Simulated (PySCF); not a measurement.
**C6H4 (benzyne): levels of theory compared**

We compute a comparison of 6 runs (HF/3-21G, HF/def2-SVP, B3LYP/def2-SVP, PBE0/def2-SVP, TPSSh/6-311G**, PBE0/aug-cc-pVDZ) of C6H4 (benzyne). 

The results are computed with PySCF 2.14.0.

**1. Starting point**

C6H4: 10 atoms, total charge 0, spin state singlet. SMILES: `c1ccccc#1`. The coordinates come from a PBE0-D4/def2-TZVP relaxation.

Bond lengths: C1–C2 1.375 Å, C2–C3 1.404 Å, C3–C4 1.398 Å, C4–C5 1.404 Å, C1–C6 1.241 Å, C5–C6 1.375 Å, C2–H7 1.082 Å, C3–H8 1.085 Å, C4–H9 1.085 Å, C5–H10 1.082 Å. Some angles: C1–C2–C3 109.9°, C2–C1–C6 127.4°, C2–C3–C4 122.6°, C3–C4–C5 122.6°, C4–C5–C6 109.9°, C1–C6–C5 127.4°, C1–C2–H7 127.4°, C3–C2–H7 122.6°, C2–C3–H8 118.6°, C4–C3–H8 118.8°. 

**2. Energy and forces at HF/3-21G (run 1)**

File calc.py:

```python
# benzyne
from pyscf import gto, scf

mol = gto.M(
    atom=[
    ('C', (0.235980, -0.225930, -1.624590)),
    ('C', (0.190400, -1.300510, -0.768110)),
    ('C', (-0.017950, -0.855810, 0.546950)),
    ('C', (-0.151610, 0.496540, 0.873120)),
    ('C', (-0.088140, 1.517210, -0.088510)),
    ('C', (0.117310, 0.974710, -1.335060)),
    ('H', (0.293860, -2.347740, -1.020290)),
    ('H', (-0.077290, -1.593360, 1.340940)),
    ('H', (-0.310940, 0.770620, 1.911100)),
    ('H', (-0.191620, 2.564260, 0.164440)),
],
    max_memory=1860,
    verbose=3,
    basis='3-21g',
)

calc0 = scf.RHF(mol)
calc0.conv_tol = 1e-10
calc0.kernel()
if not calc0.converged:
    calc0 = calc0.newton().run(calc0.mo_coeff, calc0.mo_occ)

etot = calc0.e_tot
print('Final energy', etot)
grad = calc0.nuc_grad_method().kernel()
calc0.analyze()
```

The run is started by

```bash
$ OMP_NUM_THREADS=1 python calc.py
```

What it wrote:

```text
converged SCF energy = -228.105178919704
[... 16 lines left out ...]
MO #7   energy= -1.18869790055948  occ= 2
[... 10 lines left out ...]
MO #18  energy= -0.372135586875594 occ= 2
[... 10 lines left out ...]
MO #29  energy= 0.476064878796917  occ= 0
[... 10 lines left out ...]
MO #40  energy= 1.0309455373442    occ= 0
[... 10 lines left out ...]
MO #51  energy= 1.31436584080663   occ= 0
[... 10 lines left out ...]
MO #62  energy= 2.63560150703747   occ= 0
[... 11 lines left out ...]
Dipole moment(X, Y, Z, Debye): -0.21428, -0.45461,  1.79577
```

Wall time 3.6 s (1 thread of Intel Xeon at 2.70GHz, shared host); peak memory 0.13 GiB.

**3. Energy and forces at HF/def2-SVP (run 2)**

File run.py:

```python
# benzyne
import pyscf.grad
from pyscf import gto

mol = gto.M(
    atom='''
C        0.235980      -0.225930      -1.624590
C        0.190400      -1.300510      -0.768110
C       -0.017950      -0.855810       0.546950
C       -0.151610       0.496540       0.873120
C       -0.088140       1.517210      -0.088510
C        0.117310       0.974710      -1.335060
H        0.293860      -2.347740      -1.020290
H       -0.077290      -1.593360       1.340940
H       -0.310940       0.770620       1.911100
H       -0.191620       2.564260       0.164440
''',
    max_memory=1860,
    verbose=4,
    basis='def2-svp',
    charge=0,
)

mf = mol.RHF()
mf.conv_tol = 1e-10
mf.kernel()
if not mf.converged:
    mf = mf.newton().run(mf.mo_coeff, mf.mo_occ)

e_tot = mf.e_tot
print('Final energy', e_tot)
grad = mf.Gradients().kernel()
dip = mf.dip_moment()
pop, q = mf.mulliken_pop()
```

The run is started by

```bash
$ OMP_NUM_THREADS=1 python run.py
```

What it wrote:

```text
PySCF version 2.14.0

[... 70 lines left out ...]
converged SCF energy = -229.217478221811
Final energy -229.21747822181052
[... 11 lines left out ...]
Dipole moment(X, Y, Z, Debye): -0.20004, -0.42446,  1.67648
[... 115 lines left out ...]
charge of    9H =      0.05533
```

Wall time 14 s (1 thread of Intel Xeon at 2.70GHz, shared host); peak memory 0.23 GiB.

Runs 3 to 5 aren't shown in full; the table further down has their settings and results.

**4. Energy and gradient at PBE0/aug-cc-pVDZ (run 6)**

File run.py:

```python
import pyscf.grad
from pyscf import gto, dft

mol = gto.M(
    atom='''
C      0.445938    -0.426946    -3.070030
C      0.359804    -2.457608    -1.451518
C     -0.033921    -1.617247     1.033586
C     -0.286501     0.938325     1.649958
C     -0.166560     2.867111    -0.167260
C      0.221684     1.841935    -2.522898
H      0.555315    -4.436586    -1.928069
H     -0.146057    -3.011014     2.534009
H     -0.587591     1.456261     3.611456
H     -0.362109     4.845749     0.310747
''',
    basis='aug-cc-pvdz',
    max_memory=1860,
    verbose=4,
    unit='bohr',
)

mf = dft.RKS(mol, xc='pbe0')
mf.conv_tol = 1e-10
mf.grids.level = 5
mf.kernel()
if not mf.converged:
    mf = mf.newton().run(mf.mo_coeff, mf.mo_occ)

energy = mf.e_tot
print('Final energy', energy)
grad = mf.Gradients().kernel()
mf.analyze()
```

The run is started by

```bash
$ OMP_NUM_THREADS=1 python run.py
```

What it wrote:

```text
PySCF version 2.14.0

[... 120 lines left out ...]
MO #19  energy= -0.28261605052337  occ= 2
[... 30 lines left out ...]
MO #50  energy= 0.22890047976422   occ= 0
[... 30 lines left out ...]
MO #81  energy= 0.557528550389331  occ= 0
[... 30 lines left out ...]
MO #112 energy= 1.09293468531986   occ= 0
[... 30 lines left out ...]
MO #143 energy= 1.79275860498249   occ= 0
[... 30 lines left out ...]
MO #174 energy= 3.88834890372925   occ= 0
[... 187 lines left out ...]
Dipole moment(X, Y, Z, Debye): -0.19582, -0.41542,  1.64104
```

Wall time 2.5 min (1 thread of Intel Xeon at 2.70GHz, shared host); peak memory 2.3 GiB.

**5. Overview of the runs**

```csv
run,level,integration grid,energy (Eh),dipole moment (D),HOMO energy (eV),LUMO energy (eV),wall time
1,HF/3-21G,–,-228.105179,1.86,-9.75,2.29,3.6 s
2,HF/def2-SVP,–,-229.217478,1.74,-9.71,2.00,14 s
3,B3LYP/def2-SVP,5,-230.745172,1.53,-7.34,-2.03,53 s
4,PBE0/def2-SVP,5,-230.463847,1.62,-7.60,-1.85,48 s
5,TPSSh/6-311G**,5,-230.982905,1.68,-6.88,-2.36,2.4 min
6,PBE0/aug-cc-pVDZ,5,-230.654340,1.70,-7.65,-2.03,2.5 min
```

**6. What came out**

| quantity | value |
| --- | --- |
| run 6: total energy | -230.65434 Eh |
| run 6: dipole moment | 1.70 D |
| run 6: HOMO energy | -7.65 eV |
| run 6: LUMO energy | -2.03 eV |
| run 6: HOMO–LUMO gap | 5.62 eV |
| run 6: largest force on an atom | 0.817 eV/Å |

In words: The dipole moment (its size) runs from 1.53 D (B3LYP/def2-SVP) to 1.86 D (HF/3-21G). The two ends differ in method and basis. The HOMO–LUMO gap runs from 4.52 eV (TPSSh/6-311G**) to 12.04 eV (HF/3-21G). Totals of different functionals can't be ranked against each other. All runs together took 6.9 min, the longest 2.5 min.
